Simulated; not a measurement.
Consider the hydrogenolysis of a C–F bond: `C[C@@H](F)[C@@H](C)F` + H₂ → `CCC(C)F` + H–F.

Program: an electronic-structure code. Geometries: PBE0-D4/def2-TZVP. ΔE: electronic, gas phase. CCSD(T)/CBS is the MP2 limit (def2-TZVPP, def2-QZVPP) plus CCSD(T) − MP2 in def2-TZVPP, frozen cores. This one scheme is used for every species. DFT in def2-TZVPP. B3LYP here is the variant with VWN-RPA as its local correlation; programs differ in this. Each species was taken in one conformer, which may not be the lowest.

| level | ΔE (kJ/mol) |
| --- | --- |
| LDA (SPW92) | -78.3 |
| PBE0-D4 | -89.2 |
| B3LYP-D4 | -82.7 |
| ωB97M-V | -82.8 |
| PBE-QIDH | -95.0 |
| PBE0 | -90.6 |
| CCSD/def2-SVP | -81.9 |
| MP2/def2-TZVPP | -97.9 |

Question: What does CCSD(T)/CBS give? (Estimate.)

Answer: the program gave: -94.7 kJ/mol. The listed levels differ from it by 16.4, 5.5, 12.0, 11.9, -0.3, 4.1, 12.8, -3.2 kJ/mol.

Largest T1 diagnostic among the species: 0.010.

From r2SCAN to r2SCAN0 (25 % exact exchange), in def2-TZVPP and without D4, ΔE moves by −7.6 kJ/mol. At CCSD(T), def2-SVP lies +15.7 kJ/mol from the extrapolated value and def2-TZVPP +3.2 kJ/mol. Leaving LDA and LC-ωPBE aside and taking each functional with its dispersion term where it has one, the values, not all of them listed here, spread over 18.0 kJ/mol, from PBE-QIDH to BLYP-D4. LDA lies +5.8 kJ/mol from PBE without D4.

CCSD(T)/CBS has its own doubt, a few kJ/mol and more with outer-core shells, so smaller differences from it don't rank the levels.

Wall-clock times of runs on species here (2 to 14 atoms): CCSD(T)/def2-QZVPP single point (2 runs), 0.15 to 0.75 s each on 2 threads; LC-wPBE/def2-TZVPP single point, 3 s on 4 threads; wB97M-V/def2-TZVPP single point (4 runs), 0.15 to 14 s each on 2 to 4 threads; CCSD(T)/def2-TZVPP single point (4 runs), 0.1 s to 12 min each on 2 to 4 threads. The processor was AMD EPYC 7R32 (where recorded). Some hosts were shared with other jobs. The program was a development build.
